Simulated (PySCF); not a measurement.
PySCF input (BP86/def2-TZVPD):

```python
from pyscf import gto, scf, dft

mol = gto.M(
    atom='''
    Si    0.00000000    0.00000000    0.00000000
    H     0.01222522    1.46745298   -0.00876651
    H     1.26466648   -0.74421996    0.01999757
    H    -1.27689170   -0.72323302   -0.01123105
    ''',
    basis='def2-tzvpd',
    charge=1,
    spin=0,
    verbose=4,
)

mf = dft.RKS(mol, xc='bp86').density_fit(auxbasis='def2-universal-jkfit')
mf.grids.level = 3
mf.conv_tol = 1e-9
mf.max_cycle = 100
mf.max_memory = 1500
mf.kernel()
if not mf.converged:
    mf = mf.newton()
    mf.kernel(mf.make_rdm1())
mf.analyze()
```

End of the output:

```
Extra cycle  E= -290.961643641715  delta_E= -2.1e-12  |g|= 1.73e-07  |ddm|= 4.03e-07
converged SCF energy = -290.961643641715
**** SCF Summaries ****
Total Energy =                        -290.961643641715341
Nuclear Repulsion Energy =              15.769356203550199
One-electron Energy =                 -428.801281451806176
Two-electron Energy =                  122.070281606540618
Two-electron Coulomb Energy =          143.814599037765447
DFT Exchange-Correlation Energy =      -21.744317431224829
HOMO-LUMO gap [eV] =                     5.119782893775097
**** MO energy ****
MO #1   energy= -65.7936415974093  occ= 2
MO #2   energy= -5.39776130441785  occ= 2
MO #3   energy= -3.81798785606289  occ= 2
MO #4   energy= -3.80263806724001  occ= 2
MO #5   energy= -3.80263805090754  occ= 2
MO #6   energy= -0.773313086403748 occ= 2
MO #7   energy= -0.604682811147393 occ= 2
MO #8   energy= -0.604682791125958 occ= 2
MO #9   energy= -0.416534238530653 occ= 0
MO #10  energy= -0.265384546510461 occ= 0
MO #11  energy= -0.226820219761241 occ= 0
MO #12  energy= -0.226820143218934 occ= 0
MO #13  energy= -0.155991108478718 occ= 0
MO #14  energy= -0.140382951857035 occ= 0
MO #15  energy= -0.140382546499856 occ= 0
MO #16  energy= -0.0922198389746377 occ= 0
MO #17  energy= -0.0922188301017572 occ= 0
MO #18  energy= -0.0292407204218429 occ= 0
MO #19  energy= -0.0262115851323779 occ= 0
MO #20  energy= -0.00893788516273122 occ= 0
MO #21  energy= -0.00893770279334137 occ= 0
MO #22  energy= 0.0339869491054712 occ= 0
MO #23  energy= 0.0339897860981228 occ= 0
MO #24  energy= 0.0353689530264313 occ= 0
MO #25  energy= 0.0373382476971422 occ= 0
MO #26  energy= 0.0777270028706947 occ= 0
MO #27  energy= 0.0874845183629527 occ= 0
MO #28  energy= 0.0874889102220027 occ= 0
MO #29  energy= 0.117796637143266  occ= 0
MO #30  energy= 0.117796790023257  occ= 0
MO #31  energy= 0.119344988616488  occ= 0
MO #32  energy= 0.196142511678704  occ= 0
MO #33  energy= 0.196142912676618  occ= 0
MO #34  energy= 0.225617834464933  occ= 0
MO #35  energy= 0.225622240932782  occ= 0
MO #36  energy= 0.235634116767503  occ= 0
MO #37  energy= 0.369705110707265  occ= 0
MO #38  energy= 0.412219547859233  occ= 0
MO #39  energy= 0.412221283559459  occ= 0
MO #40  energy= 0.658151931174245  occ= 0
MO #41  energy= 0.674944081323341  occ= 0
MO #42  energy= 0.674944499741913  occ= 0
MO #43  energy= 0.717216235769092  occ= 0
MO #44  energy= 0.763184810716856  occ= 0
MO #45  energy= 0.763184847603608  occ= 0
MO #46  energy= 0.793894591764669  occ= 0
MO #47  energy= 0.793895253262601  occ= 0
MO #48  energy= 0.832270451770921  occ= 0
MO #49  energy= 0.840135903711458  occ= 0
MO #50  energy= 0.840135990052625  occ= 0
MO #51  energy= 0.887791247552226  occ= 0
MO #52  energy= 1.01989267462722   occ= 0
MO #53  energy= 1.16493668960954   occ= 0
MO #54  energy= 1.16493698926206   occ= 0
MO #55  energy= 1.44393898862354   occ= 0
MO #56  energy= 1.44393911091061   occ= 0
MO #57  energy= 1.55438602436766   occ= 0
MO #58  energy= 1.59552914041058   occ= 0
MO #59  energy= 1.59552952755373   occ= 0
MO #60  energy= 2.01773333437515   occ= 0
MO #61  energy= 2.0552877642917    occ= 0
MO #62  energy= 2.05528812137674   occ= 0
MO #63  energy= 2.09400560509989   occ= 0
MO #64  energy= 2.39336390506962   occ= 0
MO #65  energy= 2.620111602905     occ= 0
MO #66  energy= 2.62011221756791   occ= 0
MO #67  energy= 5.52909755277908   occ= 0
MO #68  energy= 5.84066475407525   occ= 0
MO #69  energy= 5.84066533329566   occ= 0
MO #70  energy= 10.0160343016125   occ= 0
 ** Mulliken pop on meta-lowdin orthogonal AOs  **
 ** Mulliken pop  **
pop of  0 Si 1s           1.99998
pop of  0 Si 2s           1.99955
pop of  0 Si 3s           1.22608
pop of  0 Si 4s           0.01218
pop of  0 Si 5s           0.00014
pop of  0 Si 6s           0.00007
pop of  0 Si 2px          1.99982
pop of  0 Si 2py          1.99982
pop of  0 Si 2pz          1.99973
pop of  0 Si 3px          0.88672
pop of  0 Si 3py          0.88682
pop of  0 Si 3pz          0.00029
pop of  0 Si 4px          0.02460
pop of  0 Si 4py          0.02460
pop of  0 Si 4pz          0.00007
pop of  0 Si 5px          0.00013
pop of  0 Si 5py          0.00013
pop of  0 Si 5pz          0.00006
pop of  0 Si 6px          0.00006
pop of  0 Si 6py          0.00006
pop of  0 Si 6pz          0.00001
pop of  0 Si 3dxy         0.00745
pop of  0 Si 3dyz         0.00000
pop of  0 Si 3dz^2        0.00286
pop of  0 Si 3dxz         0.00000
pop of  0 Si 3dx2-y2      0.00745
pop of  0 Si 4dxy         0.00286
pop of  0 Si 4dyz         0.00000
pop of  0 Si 4dz^2        0.00030
pop of  0 Si 4dxz         0.00000
pop of  0 Si 4dx2-y2      0.00286
pop of  0 Si 5dxy         0.00011
pop of  0 Si 5dyz         0.00000
pop of  0 Si 5dz^2        0.00001
pop of  0 Si 5dxz         0.00000
pop of  0 Si 5dx2-y2      0.00011
pop of  0 Si 4f-3         0.00168
pop of  0 Si 4f-2         0.00000
pop of  0 Si 4f-1         0.00008
pop of  0 Si 4f+0         0.00000
pop of  0 Si 4f+1         0.00008
pop of  0 Si 4f+2         0.00000
pop of  0 Si 4f+3         0.00000
pop of  1 H 1s            0.95027
pop of  1 H 2s            0.01059
pop of  1 H 3s            0.00045
pop of  1 H 2px           0.00106
pop of  1 H 2py           0.00648
pop of  1 H 2pz           0.00000
pop of  1 H 3px           0.00208
pop of  1 H 3py           0.00014
pop of  1 H 3pz           0.00000
pop of  2 H 1s            0.95027
pop of  2 H 2s            0.01059
pop of  2 H 3s            0.00045
pop of  2 H 2px           0.00509
pop of  2 H 2py           0.00245
pop of  2 H 2pz           0.00000
pop of  2 H 3px           0.00064
pop of  2 H 3py           0.00158
pop of  2 H 3pz           0.00000
pop of  3 H 1s            0.95027
pop of  3 H 2s            0.01059
pop of  3 H 3s            0.00045
pop of  3 H 2px           0.00516
pop of  3 H 2py           0.00237
pop of  3 H 2pz           0.00000
pop of  3 H 3px           0.00061
pop of  3 H 3py           0.00161
pop of  3 H 3pz           0.00000
 ** Mulliken atomic charges  **
charge of    0Si =      0.91323
charge of    1H =      0.02892
charge of    2H =      0.02892
charge of    3H =      0.02892

WARN: System has nonzero charge 1; the dipole moment is origin-dependent.
Location of origin: [0. 0. 0.]

Dipole moment(X, Y, Z, Debye):  0.00000,  0.00000, -0.00000
```
